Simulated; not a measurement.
An input meant for (H3Si)2NH (Si2NH7) (charge 0, singlet).

```yaml
crystal:
  periodic: [false, false, false]
  atoms:
    - {symbol: Si, position_ang: [-0.480623, 1.018411, 1.091106]}
    - {symbol: H, position_ang: [0.373528, 2.052573, 1.725265]}
    - {symbol: H, position_ang: [-1.325934, 1.628381, 0.041934]}
    - {symbol: H, position_ang: [-1.362831, 0.466674, 2.151576]}
    - {symbol: N, position_ang: [0.500135, -0.189444, 0.332091]}
    - {symbol: Si, position_ang: [0.307364, -0.942880, -1.214529]}
    - {symbol: H, position_ang: [1.616263, -1.042120, -1.906012]}
    - {symbol: H, position_ang: [-0.624073, -0.107471, -2.003148]}
    - {symbol: H, position_ang: [-0.247361, -2.318219, -1.124671]}
    - {symbol: H, position_ang: [1.243522, -0.565895, 0.906407]}
basis:
  gaussian: {orbitals: def2-mTZVP}
hamiltonian: {xc: {name: HF}}
correlation: {method: mp2, frozen_orbitals: {Si: 9}}
scf: {omitted_lower_state_checks: [starts]}
```

```sh
$ dft run in.yaml --threads 4 --pin off --events-out ev --progress --plain --max-ram 3916MiB
```

Output, abridged:

```
Functional definition: HF
Error: "frozen_orbitals" has no count for H
```

Problem. What is wrong with this run?

Solution. Frozen orbitals are typed for one element alone, and the program wants a count for each (the count typed has to fit that element's core, too). The program refused the input.

The run behind this (10 atoms in its input) lasted 0.05 s of wall time on 4 threads of AMD EPYC 9R45. The host was shared, and the program was a development build.
